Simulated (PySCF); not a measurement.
Gas-phase reaction: vinylsilane + C₄H₆ (cyclic) → ethylsilane + 2 C₂H₂ (acetylene)

Computed with PySCF and rigid-rotor harmonic-oscillator thermochemistry at 1 bar. † marks an energy on the PBE0/def2-TZVP geometry and frequencies. MP2 freezes the core. All species are closed-shell singlets. B3LYP is the form with VWN-RPA correlation. MP2 isn't extrapolated to the basis-set limit; its ΔH°(298 K) is 175.8 kJ in def2-SVP and 164.3 kJ in def2-TZVPP. The harmonic model lacks anharmonicity and excited electronic states, which grow with temperature; levels with a mode under 35 cm⁻¹ are left out. Internal rotation in vinylsilane, ethylsilane is treated as a harmonic vibration of one conformer, which makes the entropy rough.

```
level               ΔE electronic, kJ  ΔH°(298 K), kJ  ΔS°(298 K), J/K  ΔG°(1800 K), kJ
------------------  -----------------  --------------  ---------------  ---------------
B3LYP/def2-TZVP†                  181             164              150             -129
HF/def2-TZVP†                     165             148              150             -146
M06-2X/def2-TZVP†                 190             173              150             -120
MP2/def2-TZVPP†                   181             164              150             -129
r2SCAN/def2-TZVP†                 213             196              150              -97
LDA/def2-TZVP†                    280             263              150              -30
ωB97M-V/def2-TZVP†                199             183              150             -111
ωB97X-V/def2-TZVP†                217             200              150              -93
```
ΔH° is lowest at HF/def2-TZVP† and highest at LDA/def2-TZVP†. No reference value is set beside these.
